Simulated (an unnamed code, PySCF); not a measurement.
Noncovalent pair: C2H2 (SMILES C#C) (first 4 atoms) with C2H2 (SMILES C#C); geometry from B3LYP-D3(BJ)/def2-TZVP, rigid monomers moved along the line of their centres of mass till H4···C6 is 2.45 Å.
(charge 0, multiplicity 1):
```csv
atom,x (Å),y (Å),z (Å)
C,0.0274,-0.0638,-1.1616
C,-0.0176,0.0086,0.0329
H,0.0669,-0.1278,-2.2216
H,-0.0559,0.0714,1.0955
C,-0.3570,0.5060,3.5337
C,0.3470,-0.4585,3.4494
H,-0.9815,1.3627,3.6123
H,0.9717,-1.3156,3.3744
```

Interaction energies are E(AB) − E(A) − E(B) at the monomers' geometry in the complex; basis-set methods are counterpoise corrected. Rows marked so take none.

Cores are frozen in the correlated methods. CBS(a, b) extrapolates the correlation energy as X⁻³ and adds the Hartree–Fock energy of set b. Rows in 3-21G, 6-311+G**, 6-31G*, STO-3G carry no dispersion term and start afresh at each structure (6-31G* with six Cartesian d functions). MP2/6-31G* freezes PySCF's default core.

Codes used: the unnamed code with Gaussian orbitals; PySCF for 3-21G rows, 6-311+G** rows, 6-31G* rows, STO-3G rows, the dispersion terms.

Other levels give for the interaction energy: PBE/def2-TZVPPD -0.68; B3LYP/def2-TZVPPD 0.02; B3LYP-D3(BJ)/def2-TZVPPD -1.24; wB97M-V/def2-TZVPPD -1.01; MP2/CBS(aug-cc-pVDZ, aug-cc-pVTZ) + ΔCCSD(T)/aug-cc-pVDZ -1.03 kcal/mol.

Common cheap choices:

```
level                              interaction energy (kcal/mol)  less -1.03 (MP2/CBS(aug-cc-pVDZ, aug-cc-pVTZ) + ΔCCSD(T)/aug-cc-pVDZ)
---------------------------------  -----------------------------  ---------------------------------------------------------------------
HF/STO-3G (no counterpoise)                                 0.19                                                                   1.22
HF/6-31G*                                                   0.59                                                                   1.62
HF/6-31G* (no counterpoise)                                 0.01                                                                   1.05
B3LYP/3-21G (no counterpoise)                              -1.66                                                                  -0.63
B3LYP/6-31G*                                               -0.36                                                                   0.67
B3LYP/6-311+G** (no counterpoise)                          -0.05                                                                   0.98
MP2/6-31G*                                                 -0.22                                                                   0.81
MP2/6-31G* (no counterpoise)                               -1.59                                                                  -0.56
```
